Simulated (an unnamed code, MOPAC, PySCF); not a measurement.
Dimer: HCl (SMILES Cl) (first 2 atoms) with HCl (SMILES Cl); geometry from B3LYP-D3(BJ)/def2-TZVP, rigid monomers moved along the line of their centres of mass till Cl1···H4 is 2.86 Å.
(charge 0, multiplicity 1):
```xyz
4

Cl     0.16152     0.47011     0.07032
H     -0.60972    -0.44580    -0.39279
Cl    -0.77458    -1.12688     3.75247
H     -0.35504    -0.48146     2.71955
```

Counterpoise-corrected where a basis set is named; no monomer relaxation. Rows marked so take none.

Rows in 3-21G carry no dispersion term and start afresh at each structure. The state reached by PM7 isn't checked; PM7 holds dispersion and hydrogen-bond terms.

Run with the unnamed code; MOPAC for PM7 (differences of heats of formation); PySCF for 3-21G rows, the dispersion terms. Values without a source in brackets are computed.

Task: What interaction energy does PBE-D3(BJ)/def2-TZVPPD give?

Result: -89 meV

Task: What interaction energy does HF/3-21G (no counterpoise) give?

Result: -69 meV

Task: What is the computed interaction energy (PM7)?

Result: -57 meV
